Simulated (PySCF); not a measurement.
# C5H8O: a tour of settings, part 2 of 2

PySCF 2.14.0. Atoms count from 0.

### 4 Shielding tensors: PBE0/pcSseg-1

Job settings and geometry (Å):

```
{"job": {"kind": "nmr", "xc": "PBE0", "basis": "pcSseg-1", "pop": false, "scf": {"damp": 0.1}}, "charge": 0, "multiplicity": 1}
O      2.581671     0.004284     0.582643
C      1.554199    -0.296721    -0.334671
C      0.203988    -0.448240     0.334556
C     -1.041523    -0.262527    -0.477339
C     -1.949538     0.021482     0.676238
C     -0.660839     0.765187     0.522092
H      2.324004     0.787014     1.082372
H      1.852419    -1.239016    -0.802596
H      1.496616     0.476826    -1.115736
H      0.200802    -1.201806     1.120518
H     -1.205451    -0.260807    -1.532911
H     -2.040481    -0.715664     1.466694
H     -2.867998     0.557584     0.473426
H     -0.448546     1.811931     0.476803
```

Level: GIAO PBE0/pcSseg-1 NMR shielding, non-relativistic, gas phase.

The log of the run:

```text
damping 0.10 in the first 6 cycles
final grid: 110224 points
cycle   1  E = -270.0573660921  dE =  1.056e+00  |g| = 6.222e-01  |ddm| = 3.274e+00
cycle   2  E = -270.0448311659  dE =  1.253e-02  |g| = 7.041e-01  |ddm| = 1.068e+00
cycle   3  E = -270.0178820365  dE =  2.695e-02  |g| = 8.430e-01  |ddm| = 1.094e+00
cycle   4  E = -269.9580120517  dE =  5.987e-02  |g| = 9.915e-01  |ddm| = 1.395e+00
cycle   5  E = -269.8930567950  dE =  6.496e-02  |g| = 1.227e+00  |ddm| = 1.579e+00
cycle   6  E = -269.5144453830  dE =  3.786e-01  |g| = 1.791e+00  |ddm| = 3.001e+00
cycle   7  E = -269.0318047901  dE =  4.826e-01  |g| = 2.640e+00  |ddm| = 3.499e+00
cycle   8  E = -270.1226517097  dE = -1.091e+00  |g| = 2.339e-01  |ddm| = 1.259e+00
cycle   9  E = -270.1317788594  dE = -9.127e-03  |g| = 7.731e-02  |ddm| = 2.051e-01
cycle  10  E = -270.1331612697  dE = -1.382e-03  |g| = 1.437e-02  |ddm| = 7.857e-02
cycle  11  E = -270.1332058507  dE = -4.458e-05  |g| = 5.152e-03  |ddm| = 1.769e-02
cycle  12  E = -270.1332120268  dE = -6.176e-06  |g| = 8.401e-04  |ddm| = 5.250e-03
cycle  13  E = -270.1332121879  dE = -1.611e-07  |g| = 1.733e-04  |ddm| = 8.796e-04
cycle  14  E = -270.1332121933  dE = -5.393e-09  |g| = 8.872e-05  |ddm| = 2.214e-04
cycle  15  E = -270.1332121952  dE = -1.914e-09  |g| = 9.686e-06  |ddm| = 9.331e-05
cycle  16  E = -270.1332121953  dE = -1.916e-11  |g| = 3.849e-06  |ddm| = 1.272e-05
converged SCF energy = -270.1332121953

GIAO shielding tensors (ppm)
atom      isotropic    diamagn.    paramagn.     s11        s22        s33       span
  0 O      290.620     387.088     -96.467    247.620    287.687    336.554     88.934
  1 C      118.195     242.997    -124.802     90.183    112.957    151.444     61.261
  2 C      139.699     251.747    -112.048    110.068    124.465    184.564     74.496
  3 C      185.257     251.520     -66.264    147.210    197.975    210.586     63.376
  4 C      159.213     254.900     -95.686    145.747    146.505    185.389     39.642
  5 C      183.450     251.608     -68.157    138.787    199.076    212.488     73.700
  6 H       31.608      32.239      -0.632     22.359     31.185     41.278     18.919
  7 H       27.594      28.555      -0.961     22.247     28.498     32.038      9.792
  8 H       28.430      30.516      -2.086     23.164     30.424     31.702      8.538
  9 H       30.865      31.762      -0.897     24.958     29.817     37.821     12.863
 10 H       30.164      32.338      -2.175     23.938     27.578     38.976     15.038
 11 H       31.435      30.968       0.468     25.207     28.902     40.197     14.990
 12 H       30.516      30.405       0.111     24.734     25.923     40.891     16.156
 13 H       30.062      32.592      -2.530     24.077     27.657     38.451     14.374
```

It took 19 s on 1 thread of Intel Xeon Platinum 8175M at 2.50GHz, shared host; peak memory 0.71 GiB.

This run: δ C1 68.7, C2 47.2, C4 27.7, C3 2.6, H7 3.70, H10 1.60 ppm (means over like atoms).

### 5 NMR shieldings: OLYP/def2-TZVP in cyclohexane

Settings changed since step 4:

```diff
@@ -1,2 +1,2 @@
-{"job": {"kind": "nmr", "xc": "PBE0", "basis": "pcSseg-1", "pop": false, "scf": {"damp": 0.1}}, "charge": 0, "multiplicity": 1}
+{"job": {"kind": "nmr", "xc": "OLYP", "basis": "def2-TZVP", "solvent": "cyclohexane", "pop": true}, "charge": 0, "multiplicity": 1}
 O      2.581671     0.004284     0.582643
```

With the program's defaults for keys left out, this is: GIAO OLYP/def2-TZVP NMR shielding, non-relativistic, IEF-PCM cyclohexane.

The log of the run:

```text
coarse grid: 11480 points
cycle   1  E = -270.3766540947  dE =  8.220e-01  |g| = 7.734e-01  |ddm| = 2.850e+00
cycle   2  E = -270.0769406477  dE =  2.997e-01  |g| = 1.437e+00  |ddm| = 4.787e+00
cycle   3  E = -270.5008295259  dE = -4.239e-01  |g| = 1.288e-01  |ddm| = 4.110e+00
cycle   4  E = -270.5033059885  dE = -2.476e-03  |g| = 7.627e-02  |ddm| = 2.101e-01
cycle   5  E = -270.5046316233  dE = -1.326e-03  |g| = 1.168e-02  |ddm| = 9.115e-02
cycle   6  E = -270.5046562406  dE = -2.462e-05  |g| = 5.117e-03  |ddm| = 1.772e-02
cycle   7  E = -270.5046621335  dE = -5.893e-06  |g| = 1.047e-03  |ddm| = 4.608e-03
final grid: 110224 points
cycle   8  E = -270.4830622541  dE = -1.313e-04  |g| = 1.621e-02  |ddm| = 1.332e-01
cycle   9  E = -270.4829387734  dE =  1.235e-04  |g| = 2.993e-02  |ddm| = 4.046e-02
cycle  10  E = -270.4831125285  dE = -1.738e-04  |g| = 2.333e-03  |ddm| = 2.876e-02
cycle  11  E = -270.4831136341  dE = -1.106e-06  |g| = 4.665e-04  |ddm| = 3.234e-03
cycle  12  E = -270.4831136848  dE = -5.070e-08  |g| = 1.119e-04  |ddm| = 7.116e-04
cycle  13  E = -270.4831136873  dE = -2.447e-09  |g| = 4.976e-05  |ddm| = 1.459e-04
cycle  14  E = -270.4831136878  dE = -5.763e-10  |g| = 1.079e-05  |ddm| = 4.743e-05
converged SCF energy = -270.4831136878

GIAO shielding tensors (ppm)
atom      isotropic    diamagn.    paramagn.     s11        s22        s33       span
  0 O      285.027     384.459     -99.432    240.728    289.841    324.511     83.783
  1 C      115.805     245.033    -129.228     86.734    109.063    151.617     64.883
  2 C      137.794     242.034    -104.240    109.259    121.891    182.231     72.972
  3 C      184.084     254.820     -70.736    147.115    196.037    209.100     61.986
  4 C      159.558     252.032     -92.474    146.929    147.442    184.302     37.373
  5 C      182.142     253.371     -71.228    138.167    197.665    210.594     72.428
  6 H       31.909      31.115       0.794     23.152     31.463     41.111     17.958
  7 H       27.838      29.281      -1.443     22.790     29.198     31.524      8.734
  8 H       28.347      31.817      -3.470     23.261     30.734     31.045      7.785
  9 H       30.950      32.019      -1.069     25.710     30.196     36.943     11.233
 10 H       30.352      32.173      -1.821     24.419     28.208     38.430     14.011
 11 H       31.724      31.034       0.691     26.013     29.414     39.747     13.733
 12 H       30.596      29.974       0.623     25.146     26.146     40.497     15.352
 13 H       30.213      32.342      -2.129     24.498     28.214     37.928     13.430
```

Run time: 32 s. Hardware: 1 thread of Intel Xeon Platinum 8175M at 2.50GHz, shared host; peak memory 0.82 GiB.

Key values: σ C1 115.8, C2 137.8, C4 159.6, C3 183.1, H7 28.09, H10 30.28 ppm (means over like atoms).

### 6 Nuclear shieldings: PBE/aug-pcSseg-1

Settings changed since step 5:

```diff
@@ -1,2 +1,2 @@
-{"job": {"kind": "nmr", "xc": "OLYP", "basis": "def2-TZVP", "solvent": "cyclohexane", "pop": true}, "charge": 0, "multiplicity": 1}
+{"job": {"kind": "nmr", "xc": "PBE", "basis": "aug-pcSseg-1", "pop": true}, "charge": 0, "multiplicity": 1}
 O      2.581671     0.004284     0.582643
```

With the program's defaults for keys left out, this is: GIAO PBE/aug-pcSseg-1 NMR shielding, non-relativistic, gas phase.

The log of the run:

```text
coarse grid: 11480 points
cycle   1  E = -269.9336235240  dE =  8.417e-01  |g| = 7.701e-01  |ddm| = 7.956e+00
cycle   2  E = -269.5667316096  dE =  3.669e-01  |g| = 1.544e+00  |ddm| = 4.887e+00
cycle   3  E = -270.0544277188  dE = -4.877e-01  |g| = 1.761e-01  |ddm| = 3.545e+00
cycle   4  E = -270.0599247624  dE = -5.497e-03  |g| = 7.681e-02  |ddm| = 5.932e-01
cycle   5  E = -270.0612880898  dE = -1.363e-03  |g| = 1.328e-02  |ddm| = 2.313e-01
cycle   6  E = -270.0613176392  dE = -2.955e-05  |g| = 6.751e-03  |ddm| = 4.832e-02
cycle   7  E = -270.0613281393  dE = -1.050e-05  |g| = 1.376e-03  |ddm| = 1.871e-02
cycle   8  E = -270.0613284848  dE = -3.456e-07  |g| = 6.829e-04  |ddm| = 7.411e-03
final grid: 110224 points
cycle   9  E = -270.1241404808  dE = -4.263e-05  |g| = 1.660e-02  |ddm| = 2.835e-01
cycle  10  E = -270.1239990371  dE =  1.414e-04  |g| = 3.093e-02  |ddm| = 1.238e-01
cycle  11  E = -270.1241991778  dE = -2.001e-04  |g| = 3.535e-03  |ddm| = 7.191e-02
cycle  12  E = -270.1242017640  dE = -2.586e-06  |g| = 3.074e-04  |ddm| = 8.065e-03
cycle  13  E = -270.1242017834  dE = -1.941e-08  |g| = 1.204e-04  |ddm| = 1.847e-03
cycle  14  E = -270.1242017864  dE = -3.047e-09  |g| = 3.946e-05  |ddm| = 3.884e-04
cycle  15  E = -270.1242017868  dE = -3.360e-10  |g| = 1.375e-05  |ddm| = 1.727e-04
converged SCF energy = -270.1242017868

GIAO shielding tensors (ppm)
atom      isotropic    diamagn.    paramagn.     s11        s22        s33       span
  0 O      274.073     390.966    -116.893    228.239    275.478    318.503     90.264
  1 C      110.537     247.781    -137.244     81.272    104.262    146.077     64.805
  2 C      131.650     207.726     -76.076    100.502    115.615    178.833     78.331
  3 C      179.593     223.011     -43.418    141.396    191.493    205.889     64.493
  4 C      154.066     256.408    -102.342    140.594    141.169    180.436     39.842
  5 C      177.758     228.097     -50.339    131.770    193.729    207.774     76.004
  6 H       31.506      34.208      -2.702     22.653     31.163     40.703     18.049
  7 H       27.444      26.147       1.297     22.430     28.658     31.244      8.814
  8 H       27.925      26.984       0.941     22.808     30.234     30.731      7.922
  9 H       30.562      25.042       5.520     25.130     29.824     36.733     11.604
 10 H       29.989      32.454      -2.465     23.910     27.892     38.167     14.257
 11 H       31.289      27.030       4.258     25.355     29.007     39.504     14.149
 12 H       30.360      31.460      -1.100     24.842     25.973     40.265     15.423
 13 H       29.854      33.639      -3.785     24.033     27.917     37.614     13.581
```

Run time: 58 s. Hardware: 1 thread of Intel Xeon Platinum 8175M at 2.50GHz, shared host; peak memory 0.75 GiB.

In short: δ C1 72.5, C2 51.4, C4 29.0, C3 4.4, H7 3.91, H10 1.67 ppm (means over like atoms).

### 7 Comparing the runs: NMR shifts

Isotropic shieldings (ppm) of some atoms, chosen among heavy atoms and hydrogens apart, means over like atoms, with basis size and wall time:

| run | C1 | C2 | C4 | C3 | H7 | H12 | O0 | functions | time |
| --- | --- | --- | --- | --- | --- | --- | --- | --- | --- |
| HF/Sadlej pVTZ | 139.4 | 159.3 | 176.4 | 202.8 | 29.07 | 31.27 | 310.9 | 216 | 16 s |
| PBE0/pcSseg-1 | 118.2 | 139.7 | 159.2 | 184.4 | 28.01 | 30.52 | 290.6 | 142 | 19 s |
| OLYP/def2-TZVP in cyclohexane | 115.8 | 137.8 | 159.6 | 183.1 | 28.09 | 30.60 | 285.0 | 234 | 32 s |
| PBE/aug-pcSseg-1 | 110.5 | 131.6 | 154.1 | 178.7 | 27.68 | 30.36 | 274.1 | 228 | 58 s |

### 8 What came out

The summary covers parts 1 to 2.

| quantity | value |
| --- | --- |
| ¹³C shifts against TMS (HF/Sadlej pVTZ, means over atoms taken as alike) | 63.3, 43.4, 26.3, -0.1 ppm |
| ¹H shifts against TMS (HF/Sadlej pVTZ, means over atoms taken as alike) | 3.45, 1.92, 1.25, 1.22, 0.56, 0.53 ppm |
| ¹⁷O shifts against H2O (HF/Sadlej pVTZ) | 26.2 ppm |
| range of the shielding of O0 | 274.1 to 310.9 ppm |
| property runs in this session | 5, of which 0 failed and 1 gave unsound results |

Single values in the summary come from the first sound run of each kind (HF/Sadlej pVTZ), which need not be the best level. At HF/Sadlej pVTZ: The largest span, 92 ppm, is at O0, where the paramagnetic term is -57 ppm. In ppm, O0 moves most: its shielding spreads over 36.8 ppm, from 274.1 (PBE/aug-pcSseg-1) to 310.9 (HF/Sadlej pVTZ).
